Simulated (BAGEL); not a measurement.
# singlet SiH2SF−: levels of theory compared

Wanted: a comparison of 6 runs (HF/6-31G*, B3LYP/6-31G*, B3LYP/def2-SVPD, PBE0/def2-SVPD, RI-MP2/def2-SVPD, FCI/STO-3G) of singlet SiH2SF−. 

Program for the calculation: BAGEL 1.2.2.

## 1. The system as given

SiH2SF−: 5 atoms, total charge -1, spin state singlet. As SMILES of the parent species, `F[SiH2][S]`. Geometry: relaxed at PBE0-D4/def2-TZVP. That shape belongs to the parent species and isn't relaxed for this state.

Bond lengths: F1–Si2 1.596 Å, Si2–S3 2.099 Å, Si2–H4 1.482 Å, Si2–H5 1.482 Å. Angles: F1–Si2–S3 114.0°, F1–Si2–H4 107.4°, F1–Si2–H5 107.4°, S3–Si2–H4 107.4°, S3–Si2–H5 107.4°, H4–Si2–H5 113.3°.

## 2. The energy at HF/6-31G(d) (density fitting with qzvpp-jkfit, spherical functions) (run 1)

Contents of hf.json:

```json
{ "bagel": [

{
  "title": "molecule",
  "basis": "6-31gs.json",
  "df_basis": "qzvpp-jkfit",
  "angstrom": "true",
  "geometry": [
    { "atom": "F", "xyz": [   -0.324300,   -0.023300,    1.585400 ] },
    { "atom": "Si", "xyz": [    0.086000,   -0.081000,    0.044500 ] },
    { "atom": "S", "xyz": [   -1.148000,    1.061300,   -1.211000 ] },
    { "atom": "H", "xyz": [   -0.023500,   -1.493100,   -0.391000 ] },
    { "atom": "H", "xyz": [    1.459700,    0.462600,   -0.069300 ] }
  ]
},
{ "title": "hf", "charge": -1 },
{ "title": "print", "file": "orbitals.molden", "orbitals": "true" }

]}
```

The basis set 6-31G* is read from a file made from the Basis Set Exchange's data (not shown).

Command:

```sh
$ BAGEL_NUM_THREADS=1 BAGEL hf.json > hf.out
```

What it wrote:

```text
* using 1 threads per process

  ===============================================================
  ===============================================================

  *** Geometry ***

  { "atom" : "F", "xyz" : [     -0.612838,     -0.044031,      2.995972 ] },
  { "atom" : "Si", "xyz" : [      0.162516,     -0.153068,      0.084093 ] },
  { "atom" : "S", "xyz" : [     -2.169406,      2.005566,     -2.288458 ] },
  { "atom" : "H", "xyz" : [     -0.044409,     -2.821550,     -0.738883 ] },
  { "atom" : "H", "xyz" : [      2.758433,      0.874187,     -0.130958 ] },

  Number of auxiliary basis functions:      369

  Since a DF basis is specified, we compute 2- and 3-index integrals:
    o Being stored without compression. Storage requirement is 0.009 GB

  Number of basis functions:       54
  Number of electrons      :       41

    * METHOD: MOLECULE                             0.11

  *** RHF ***

  === Nuclear Repulsion ===
   142.6437017366

      * DIIS with orbital gradients will be used.

  === RHF iteration (6-31gs.json) ===
      0       -787.00174674          0.02206247           0.03
      1       -787.10688811          0.01335371           0.03
      2       -787.15014217          0.00124106           0.03
      3       -787.15080762          0.00035302           0.03
      4       -787.15089049          0.00007349           0.03
      5       -787.15089428          0.00002286           0.03
      6       -787.15089473          0.00000885           0.03
      7       -787.15089481          0.00000195           0.03
      8       -787.15089481          0.00000046           0.03
      9       -787.15089481          0.00000015           0.03
     10       -787.15089481          0.00000005           0.03
     11       -787.15089481          0.00000001           0.03
    * SCF iteration converged.

    * Permanent dipole moment:
           (   -1.057325,     1.000774,    -1.210212) a.u.

    * METHOD: HF                                   0.42

    * METHOD: PRINT                                0.01

  ===============================================================
```

It took 0.68 s on 1 thread of Arm Neoverse V2, shared host.

## 3. A single-point energy at B3LYP/6-31G(d) (density fitting with qzvpp-jkfit, spherical functions) (run 2)

Contents of input.json:

```json
{ "bagel" : [

{
  "title" : "molecule",
  "basis" : "6-31gs.json",
  "df_basis" : "qzvpp-jkfit",
  "angstrom" : true,
  "geometry" : [
    { "atom" : "F", "xyz" : [   -0.324300,   -0.023300,    1.585400 ] },
    { "atom" : "Si", "xyz" : [    0.086000,   -0.081000,    0.044500 ] },
    { "atom" : "S", "xyz" : [   -1.148000,    1.061300,   -1.211000 ] },
    { "atom" : "H", "xyz" : [   -0.023500,   -1.493100,   -0.391000 ] },
    { "atom" : "H", "xyz" : [    1.459700,    0.462600,   -0.069300 ] }
  ]
},
{ "title" : "ks", "xc_func" : "b3lyp", "charge" : -1 },
{ "title" : "print", "file" : "orbitals.molden", "orbitals" : true }

]}
```

The basis set 6-31G* is read from a file made from the Basis Set Exchange's data (not shown).

Command:

```sh
$ BAGEL_NUM_THREADS=1 BAGEL input.json > input.out
```

What it wrote:

```text
* using 1 threads per process

  ===============================================================
  ===============================================================

  *** Geometry ***

  { "atom" : "F", "xyz" : [     -0.612838,     -0.044031,      2.995972 ] },
  { "atom" : "Si", "xyz" : [      0.162516,     -0.153068,      0.084093 ] },
  { "atom" : "S", "xyz" : [     -2.169406,      2.005566,     -2.288458 ] },
  { "atom" : "H", "xyz" : [     -0.044409,     -2.821550,     -0.738883 ] },
  { "atom" : "H", "xyz" : [      2.758433,      0.874187,     -0.130958 ] },

  Number of auxiliary basis functions:      369

  Since a DF basis is specified, we compute 2- and 3-index integrals:
    o Being stored without compression. Storage requirement is 0.009 GB

  Number of basis functions:       54
  Number of electrons      :       41

    * METHOD: MOLECULE                             0.11

  *** Kohn-Sham DFT ***

    * Removing 7585 points whose weight is below 1.00e-10
    * Grid points: 66945

  === Nuclear Repulsion ===
   142.6437017366

       - DIIS with orbital gradients will be used.

  === KS iteration (b3lyp / 6-31gs.json) ===
      0       -771.39107383          0.14656767           0.16
      1       -762.19252698          0.17426111           0.13
      2       -767.39563234          0.15654338           0.11
      3       -787.08706057          0.06427293           0.11
      4       -787.95376440          0.04339305           0.11
      5       -788.67388559          0.02162372           0.13
      6       -788.84748900          0.00570603           0.14
      7       -788.84932503          0.00396553           0.14
      8       -788.85608689          0.00054492           0.14
      9       -788.85615416          0.00011981           0.14
     10       -788.85615824          0.00002341           0.14
     11       -788.85615858          0.00000492           0.14
     12       -788.85615859          0.00000060           0.14
     13       -788.85615859          0.00000036           0.14
     14       -788.85615859          0.00000007           0.14
     15       -788.85615859          0.00000003           0.14
     16       -788.85615859          0.00000001           0.14
    * SCF iteration converged.

    * Permanent dipole moment:
           (   -0.859379,     0.832446,    -1.099373) a.u.

    * METHOD: KS                                   2.49

    * METHOD: PRINT                                0.01

  ===============================================================
```

Run time: 2.8 s. Hardware: 1 thread of Arm Neoverse V2, shared host; peak memory 0.21 GiB.

Run 3 isn't shown in full; the table further down has it.

## 4. A single-point energy at PBE0/def2-SVPD (density fitting with qzvpp-jkfit) (run 4)

Contents of calc.json:

```json
{ "bagel" : [

{
  "title" : "molecule",
  "basis" : "def2-svpd.json",
  "df_basis" : "qzvpp-jkfit",
  "angstrom" : "true",
  "geometry" : [
    { "atom" : "F", "xyz" : [   -0.324300,   -0.023300,    1.585400 ] },
    { "atom" : "Si", "xyz" : [    0.086000,   -0.081000,    0.044500 ] },
    { "atom" : "S", "xyz" : [   -1.148000,    1.061300,   -1.211000 ] },
    { "atom" : "H", "xyz" : [   -0.023500,   -1.493100,   -0.391000 ] },
    { "atom" : "H", "xyz" : [    1.459700,    0.462600,   -0.069300 ] }
  ]
},
{
  "title" : "ks",
  "xc_func" : "pbe0",
  "charge" : -1
},
{
  "title" : "print",
  "file" : "orbitals.molden",
  "orbitals" : "true"
}

]}
```

The basis set def2-SVPD is read from a file made from the Basis Set Exchange's data (not shown).

Command:

```sh
$ BAGEL_NUM_THREADS=1 BAGEL calc.json > calc.out
```

What it wrote:

```text
* using 1 threads per process

  ===============================================================
  ===============================================================

  *** Geometry ***

  { "atom" : "F", "xyz" : [     -0.612838,     -0.044031,      2.995972 ] },
  { "atom" : "Si", "xyz" : [      0.162516,     -0.153068,      0.084093 ] },
  { "atom" : "S", "xyz" : [     -2.169406,      2.005566,     -2.288458 ] },
  { "atom" : "H", "xyz" : [     -0.044409,     -2.821550,     -0.738883 ] },
  { "atom" : "H", "xyz" : [      2.758433,      0.874187,     -0.130958 ] },

  Number of auxiliary basis functions:      369

  Since a DF basis is specified, we compute 2- and 3-index integrals:
    o Being stored without compression. Storage requirement is 0.024 GB

  Number of basis functions:       90
  Number of electrons      :       41

    * METHOD: MOLECULE                             0.12

  *** Kohn-Sham DFT ***

    * Removing 7585 points whose weight is below 1.00e-10
    * Grid points: 66945

  === Nuclear Repulsion ===
   142.6437017366

       - DIIS with orbital gradients will be used.

  === KS iteration (pbe0 / def2-svpd.json) ===
      0       -769.28654934          0.09412070           0.26
      1       -749.47731959          0.12715598           0.25
      2       -771.32359705          0.10771667           0.25
      3       -786.89260213          0.04682480           0.25
      4       -787.87789513          0.02699113           0.25
      5       -788.15182684          0.01258650           0.25
      6       -788.21624775          0.00688901           0.26
      7       -788.23628817          0.00102762           0.25
      8       -788.23667775          0.00046193           0.25
      9       -788.23676489          0.00006584           0.25
     10       -788.23676681          0.00000532           0.25
     11       -788.23676682          0.00000155           0.25
     12       -788.23676682          0.00000134           0.25
     13       -788.23676682          0.00000036           0.24
     14       -788.23676682          0.00000011           0.25
     15       -788.23676682          0.00000003           0.25
     16       -788.23676682          0.00000002           0.25
     17       -788.23676682          0.00000000           0.25
    * SCF iteration converged.

    * Permanent dipole moment:
           (   -0.815685,     0.783868,    -1.005504) a.u.

    * METHOD: KS                                   4.76

    * METHOD: PRINT                                0.01

  ===============================================================
```

Wall time 5.1 s (1 thread of Arm Neoverse V2, shared host); peak memory 0.3 GiB.

Run 5 isn't shown in full; the table further down has it.

## 5. A single-point energy at FCI/STO-3G (density fitting with qzvpp-jkfit) (run 6)

Contents of job.json:

```json
{ "bagel": [

{
  "title": "molecule",
  "basis": "sto-3g",
  "df_basis": "qzvpp-jkfit",
  "angstrom": "true",
  "geometry": [
    { "atom": "F", "xyz": [      -0.324300,      -0.023300,       1.585400 ] },
    { "atom": "Si", "xyz": [       0.086000,      -0.081000,       0.044500 ] },
    { "atom": "S", "xyz": [      -1.148000,       1.061300,      -1.211000 ] },
    { "atom": "H", "xyz": [      -0.023500,      -1.493100,      -0.391000 ] },
    { "atom": "H", "xyz": [       1.459700,       0.462600,      -0.069300 ] }
  ]
},

{
  "title": "hf",
  "charge": -1
},

{
  "title": "fci",
  "nstate": 1,
  "charge": -1,
  "ncore": 11
}

]}
```

Command:

```sh
$ BAGEL_NUM_THREADS=1 BAGEL job.json > job.out
```

What it wrote:

```text
* using 1 threads per process

  ===============================================================
  ===============================================================

  *** Geometry ***

  { "atom" : "F", "xyz" : [     -0.612838,     -0.044031,      2.995972 ] },
  { "atom" : "Si", "xyz" : [      0.162516,     -0.153068,      0.084093 ] },
  { "atom" : "S", "xyz" : [     -2.169406,      2.005566,     -2.288458 ] },
  { "atom" : "H", "xyz" : [     -0.044409,     -2.821550,     -0.738883 ] },
  { "atom" : "H", "xyz" : [      2.758433,      0.874187,     -0.130958 ] },

  Number of auxiliary basis functions:      369

  Since a DF basis is specified, we compute 2- and 3-index integrals:
    o Being stored without compression. Storage requirement is 0.002 GB

  Number of basis functions:       25
  Number of electrons      :       41

    * METHOD: MOLECULE                             0.08

  *** RHF ***

  === Nuclear Repulsion ===
   142.6437017366

      * DIIS with orbital gradients will be used.

  === RHF iteration (sto-3g) ===
      0       -777.70095705          0.01840917           0.01
      1       -777.81515426          0.00399320           0.01
      2       -777.82104135          0.00110941           0.01
      3       -777.82176173          0.00021834           0.01
      4       -777.82179724          0.00003663           0.01
      5       -777.82179813          0.00000573           0.01
      6       -777.82179815          0.00000155           0.01
      7       -777.82179815          0.00000029           0.01
      8       -777.82179815          0.00000010           0.01
      9       -777.82179815          0.00000003           0.01
     10       -777.82179815          0.00000001           0.01
    * SCF iteration converged.

    * Permanent dipole moment:
           (   -0.763817,     0.755299,    -1.070936) a.u.

    * METHOD: HF                                   0.18

  ---------------------------
        FCI calculation
  ---------------------------

  Performs exactly the same way as Knowles & Handy 1984 CPL

  o alpha-beta strings
      length:          2002
  o size of the space
      determinant space:  1002001
      spin-adapted space: 273273

  o single displacement lists (alpha)
      length:         50050
  o single displacement lists (beta)
      length:         50050

     guess   0:   closed 1111111111....       open ..............

  === FCI iteration ===

      0  0      -777.82179815     3.46e-04      2.48
      1  0      -777.89511631     1.43e-04      2.45
      2  0      -777.90318664     6.39e-05      2.41
      3  0      -777.90463130     2.74e-05      2.45
      4  0      -777.90482615     1.24e-05      2.46
      5  0      -777.90486671     5.29e-06      2.46
      6  0      -777.90487404     2.29e-06      2.47
      7  0      -777.90487543     1.09e-06      2.46
      8  0      -777.90487569     4.52e-07      2.45
      9  0      -777.90487574     1.83e-07      2.44
     10  0      -777.90487575     7.58e-08      2.44
     11  0      -777.90487575     3.10e-08      2.46
     12  0      -777.90487575     1.34e-08      2.47
     13  0      -777.90487575     6.54e-09      2.48
     14  0      -777.90487575     3.05e-09      2.46
     15  0      -777.90487575     1.31e-09      2.48
     16  0      -777.90487575     5.61e-10      2.47
     17  0      -777.90487575     2.22e-10      2.46
     18  0 *    -777.90487575     8.46e-11      2.28

     * ci vector, state   0, <S^2> = -0.0000
       2222222222....     0.9671307358
       2222222.22..2.    -0.0544850130

    * METHOD: FCI                                 47.19

  ===============================================================
```

It took 48 s on 1 thread of Arm Neoverse V2, shared host; peak memory 1.9 GiB.

## 6. Overview of the runs

```csv
run,level,frozen core orbitals,number of roots,energy (Eh),HOMO energy (eV),LUMO energy (eV),HOMO–LUMO gap (eV),wall time
1,"HF/6-31G* (density fitting with qzvpp-jkfit, spherical functions)",–,–,-787.150895,-2.93,9.01,11.94,0.68 s
2,"B3LYP/6-31G* (density fitting with qzvpp-jkfit, spherical functions)",–,–,-788.856159,0.02,5.87,5.85,2.8 s
3,B3LYP/def2-SVPD (density fitting with qzvpp-jkfit),–,–,-788.634132,-0.68,4.38,5.06,5.4 s
4,PBE0/def2-SVPD (density fitting with qzvpp-jkfit),–,–,-788.236767,-0.91,4.62,5.53,5.1 s
5,RI-MP2/def2-SVPD (density fitting with qzvpp-jkfit),11,–,-787.358824,–,–,–,1.3 s
6,FCI/STO-3G (density fitting with qzvpp-jkfit),11,1,-777.904876,–,–,–,48 s
```

## 7. Summary of results

| quantity | value |
| --- | --- |
| run 6: total energy | -777.90488 Eh |

Among the like runs compared (one geometry, species and surroundings), the HOMO–LUMO gap runs from 5.06 eV (B3LYP/def2-SVPD) to 11.94 eV (HF/6-31G*). The two ends differ in method and basis. The empty levels of an anion lie above zero and hang on the basis. Totals of different functionals can't be ranked against each other. In run 2 the HOMO lies above zero, so the outermost electron may be held by the basis alone. In run 6 the basis is minimal, so dipoles, gaps and forces are rough. All runs together took 63 s, the longest 48 s.
